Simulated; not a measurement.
# What it costs to change the join: hcp Ru (0 0 1) on silicon (0 0 1)

Periodic stacks without vacuum, hcp Ru (0 0 1) on silicon (0 0 1); both interfaces of a cell carry the change. As cut, the substrate ends in Si and Si planes and the film in Ru and Ru planes. All cells share the in-plane lattice within 0.1 %; atoms, period and the film's lateral shift were relaxed first with the CHGNet potential, then at PBE, once from one start each, so registries can end apart. The unchanged cell is such a single relaxation too: if a lower arrangement of it exists, the changes cost more than shown. Left out: 4 cells whose period moved by more than 2.5 % (with added atoms, fell by over 1 % or rose by over 10 %) or whose in-plane lattice differs. A relaxation keeps the symmetry of its start, so cells that end above P1 had no distortion open that lowers it.

Plane-wave PAW runs of the program, PBE at 420 eV, without spin–orbit coupling or a Hubbard term. The stacks are run without spin polarisation. The cells are models built for this series, cut from the relaxed bulk crystals, not measured interface structures.

```csv
cell,atoms gained or lost,period at the end (Å),total energy (eV),"energy per atom added, swapped in or removed (eV)"
unchanged,–,29.59,-461401.397,–
2 As on substrate sites at each interface,"+4 As, −4 Si",29.81,-478282.741,-0.01
2 Ga on substrate sites at each interface,"+4 Ga, −4 Si",29.18,-473990.142,+0.02
2 S added at each interface,+4 S,29.76,-465010.972,-0.34
2 Sb on substrate sites at each interface,"+4 Sb, −4 Si",30.18,-484793.765,+0.59
2 Se added at each interface,+4 Se,30.08,-483278.846,-0.28
5 P on substrate sites at each interface,"+10 P, −10 Si",29.29,-462604.498,?
```

References, each relaxed at the same level, per atom: As from rhombohedral As, -4856.136 eV; Ga from alpha gallium, -3783.021 eV; P from black phosphorus, -755.674 eV; S from S8 molecule in a box, -902.050 eV; Sb from rhombohedral Sb, -6484.489 eV; Se from trigonal Se, -5469.079 eV; Si from silicon, -635.810 eV. Gases are single molecules in a box, without zero-point energy.

Work out the missing value, for «5 P on substrate sites at each interface», and say where it stands among the rows.

[-462604.498 − (-461401.397) − 10 × (-755.674) + 10 × (-635.810)] / 10 = -0.45 eV, number 1 of 6 from the lowest. A positive value means that the change costs energy against the references at 0 K, at PBE.
